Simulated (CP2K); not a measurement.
# GFN2-xTB run of CF3 (trifluoromethyl radical)

Aim: the energy change on altering one bond length of CF3 (trifluoromethyl radical) at GFN2-xTB, from 2 runs. 

The results are computed with CP2K 2026.2.

## (1) The structure to begin with

The species is CF3 (4 atoms), meant as a doublet with charge 0. As SMILES, `F[C](F)F`. The shape is that of a PBE0-D4/def2-TZVP optimisation.

Bond lengths: F1–C2 1.313 Å, C2–F3 1.313 Å, C2–F4 1.313 Å. Angles: F1–C2–F3 111.4°, F1–C2–F4 111.4°, F3–C2–F4 111.4°.

## (2) The energy at GFN2-xTB

The input, molecule.xyz:

```xyz
4

F     -1.227500     0.024900     0.265400
C     -0.039500    -0.059500    -0.286700
F      0.658900    -1.044900     0.227300
F      0.608100     1.079500    -0.205900
```

The input, gas.inp:

```
&GLOBAL
   PROJECT gas
   RUN_TYPE ENERGY
   PRINT_LEVEL MEDIUM
&END GLOBAL

&FORCE_EVAL
   METHOD QUICKSTEP
   &DFT
      CHARGE 0
      MULTIPLICITY 2
      LSD T
      &QS
         METHOD XTB
         EPS_DEFAULT 1.0E-10
         &XTB
            GFN_TYPE TBLITE
            &TBLITE
               METHOD GFN2
            &END TBLITE
            CHECK_ATOMIC_CHARGES F
         &END XTB
      &END QS
      &POISSON
         PERIODIC NONE
         POISSON_SOLVER ANALYTIC
      &END POISSON
      &SCF
         SCF_GUESS ATOMIC
         EPS_SCF 1.0E-07
         MAX_SCF 150
         ADDED_MOS 8
         &DIAGONALIZATION
            ALGORITHM STANDARD
         &END DIAGONALIZATION
         &MIXING
            METHOD DIRECT_P_MIXING
            ALPHA 0.4
         &END MIXING
         &SMEAR ON
            METHOD FERMI_DIRAC
            ELECTRONIC_TEMPERATURE [K] 300
            FIXED_MAGNETIC_MOMENT 1.0
         &END SMEAR
      &END SCF
      &PRINT
         &MOMENTS
            PERIODIC F
            REFERENCE COM
            MAX_MOMENT 1
         &END MOMENTS
         &MO ON
            ENERGIES T
            OCCUPATION_NUMBERS T
            NDIGITS 6
            &EACH
               QS_SCF 0
            &END EACH
            ADD_LAST NUMERIC
         &END MO
         &HIRSHFELD OFF
         &END HIRSHFELD
      &END PRINT
   &END DFT
   &SUBSYS
      &CELL
         ABC [angstrom] 17.9 18.1 16.6
         PERIODIC NONE
      &END CELL
      &TOPOLOGY
         COORD_FILE_NAME molecule.xyz
         COORD_FILE_FORMAT XYZ
         &CENTER_COORDINATES
         &END CENTER_COORDINATES
      &END TOPOLOGY
   &END SUBSYS
&END FORCE_EVAL
```

Started as:

```bash
OMP_NUM_THREADS=1 cp2k.psmp gas.inp > gas.out
```

Standard output:

```text
CP2K| version string:                                       CP2K version 2026.2
[...]
 GLOBAL| Method name                                                        CP2K
[...]
 GLOBAL| Run type                                                         ENERGY
[...]
 *** WARNING in qs_environment.F:2191 :: More ADDED_MOs requested for beta ***
 *** spin than available.                                                  ***
[...]
                             - Atoms:                                          4
[...]
                             - Spherical basis functions:                     16
[...]
 Number of electrons:                                                         13
[...]
  *** SCF run converged in    12 steps ***
[...]
  Fermi energy:                                                -0.18823799190490
[...]
 TB_DIPOLE| Moment [Debye]         -0.10306329      -0.15588086      -0.74947192
 TB_DIPOLE| Derivative [a.u.]       0.00000000       0.00000000       0.00000000
[...]
 ENERGY| Total FORCE_EVAL ( QS ) energy [hartree]            -16.255523708440293
[...]
```

Wall time 0.28 s (1 thread of Arm Neoverse V1, shared host).

## (3) The distorted shape at the same level

The input, molecule.xyz:

```xyz
4

F     -1.405656     0.037557     0.348194
C     -0.039500    -0.059500    -0.286700
F      0.658900    -1.044900     0.227300
F      0.608100     1.079500    -0.205900
```

The input, run.inp:

```
&GLOBAL
 PROJECT run
 RUN_TYPE ENERGY
 PRINT_LEVEL MEDIUM
&END GLOBAL

&FORCE_EVAL
 METHOD Quickstep
 &DFT
  MULTIPLICITY 2
  UNRESTRICTED_KOHN_SHAM T
  &QS
   METHOD XTB
   EPS_DEFAULT 1.0E-10
   &XTB
    GFN_TYPE TBLITE
    &TBLITE
     METHOD GFN2
    &END TBLITE
    CHECK_ATOMIC_CHARGES F
   &END XTB
  &END QS
  &POISSON
   PERIODIC NONE
   POISSON_SOLVER ANALYTIC
  &END POISSON
  &SCF
   SCF_GUESS ATOMIC
   EPS_SCF 1.0E-07
   MAX_SCF 150
   ADDED_MOS 8
   &DIAGONALIZATION
    ALGORITHM STANDARD
   &END DIAGONALIZATION
   &MIXING
    METHOD DIRECT_P_MIXING
    ALPHA 0.4
   &END MIXING
   &SMEAR ON
    METHOD FERMI_DIRAC
    ELECTRONIC_TEMPERATURE [K] 300
    FIXED_MAGNETIC_MOMENT 1.0
   &END SMEAR
  &END SCF
  &PRINT
   &MOMENTS
    PERIODIC F
    REFERENCE COM
    MAX_MOMENT 1
   &END MOMENTS
   &MO ON
    ENERGIES T
    OCCUPATION_NUMBERS T
    NDIGITS 6
    &EACH
     QS_SCF 0
    &END EACH
    ADD_LAST NUMERIC
   &END MO
   &HIRSHFELD OFF
   &END HIRSHFELD
  &END PRINT
 &END DFT
 &SUBSYS
  &CELL
   ABC 18.1 18.1 16.6
   PERIODIC NONE
  &END CELL
  &TOPOLOGY
   COORD_FILE_NAME molecule.xyz
   COORD_FILE_FORMAT XYZ
   &CENTER_COORDINATES
   &END CENTER_COORDINATES
  &END TOPOLOGY
 &END SUBSYS
&END FORCE_EVAL
```

Started as:

```bash
OMP_NUM_THREADS=1 cp2k.psmp run.inp > run.out
```

Standard output:

```text
CP2K| version string:                                       CP2K version 2026.2
[...]
 GLOBAL| Method name                                                        CP2K
[...]
 GLOBAL| Run type                                                         ENERGY
[...]
 *** WARNING in qs_environment.F:2191 :: More ADDED_MOs requested for beta ***
 *** spin than available.                                                  ***
[...]
                             - Atoms:                                          4
[...]
                             - Spherical basis functions:                     16
[...]
 Number of electrons:                                                         13
[...]
  *** SCF run converged in    16 steps ***
[...]
  Fermi energy:                                                -0.33172484425164
[...]
 TB_DIPOLE| Moment [Debye]          0.61587617      -0.16338545      -0.87036462
 TB_DIPOLE| Derivative [a.u.]       0.00000000       0.00000000       0.00000000
[...]
 ENERGY| Total FORCE_EVAL ( QS ) energy [hartree]            -16.239468257684155
[...]
```

Wall time 0.28 s (1 thread of Arm Neoverse V1, shared host).

## (4) What came out

At GFN2-xTB:

| quantity | value |
| --- | --- |
| first shape: total energy | -16.25552 Eh |
| first shape: dipole moment (from atomic charges alone) | 0.77 D |
| first shape: HOMO energy (highest over α and β) | -11.43 eV |
| first shape: LUMO energy (lowest over α and β) | -10.79 eV |
| first shape: dispersion energy | -2.53 kJ/mol |
| distorted shape: total energy | -16.23947 Eh |
| distorted shape: dipole moment (from atomic charges alone) | 1.08 D |
| distorted shape: HOMO energy (highest over α and β) | -12.08 eV |
| distorted shape: LUMO energy (lowest over α and β) | -11.44 eV |
| distorted shape: dispersion energy | -2.52 kJ/mol |
| energy change with the F1–C2 bond stretched from 1.313 to 1.510 Å | 0.437 eV |

**Reading.** With the F1–C2 bond stretched from 1.313 to 1.510 Å the energy rises by 0.44 eV (42.2 kJ/mol). The first shape isn't relaxed at this level, so the change isn't measured from a minimum. The dipole (first shape) comes from point charges on the atoms alone, without atomic dipoles, so it is partial. The dipole (distorted shape) comes from point charges on the atoms alone, without atomic dipoles, so it is partial.
